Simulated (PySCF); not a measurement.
Molecule: Acetyl Cyanide, C$_{3}$H$_{3}$NO.

Mapped SMILES: `[CH3:1][C:2](=[O:3])[C:4]#[N:5]`; H(Xn) means a hydrogen on atom n.

Spin–spin couplings on one PBE0-D3(BJ)/def2-SVP geometry, PySCF 2.14.0 with density-fitted response routines, gas phase, non-relativistic, equivalent pairs averaged; isotopes ¹³C, ¹H, ¹⁷O, ¹⁵N; functional B3LYP.

How do the couplings (Hz) change with the basis set? Times are CPU seconds on shared hosts with different chips, so compare them loosely. Far from the basis limit: 6-31G-J, pcJ-0, 6-31G*, def2-TZVP, cc-pVTZ.

Answers


```
    basis set  functions  ¹J(C1,H(C1))  ¹J(C2,C4)  ¹J(C1,C2)  ¹J(C2,O3)  ¹J(C4,N5)  ²J(C1,C4)  ²J(H(C1),H(C1))  core-s
      6-31G-J         72         142.1       72.3       53.2       44.3       -4.9       23.1            -19.1     5.9
        pcJ-0         74         119.0       51.9       39.3       54.2        8.1       14.2            -15.6     5.7
       6-31G*         76         147.7       80.2       61.7        7.5      -17.1       15.9            -17.3     6.5
        pcJ-1        165         138.0       75.3       53.9       29.1      -15.5       23.2            -16.2      26
    def2-TZVP        173         130.1       73.4       52.9       32.9      -11.8       24.8            -13.6      19
      cc-pVTZ        192         121.9       69.9       46.6       15.3      -43.5       19.7            -13.0      22
aug-cc-pVTZ-J        290         138.8       72.3       51.9       30.0      -13.5       24.1            -16.3      41
        pcJ-2        327         137.3       71.3       51.1       30.1      -14.1       23.6            -16.1      52
```

The Fermi-contact term samples the wavefunction at the nucleus, which is why sets with added tight s functions (names with J) are made for couplings.

Hardware for the timed runs behind this: one thread of Arm Neoverse N1 (where recorded). Some machines were shared with other jobs.
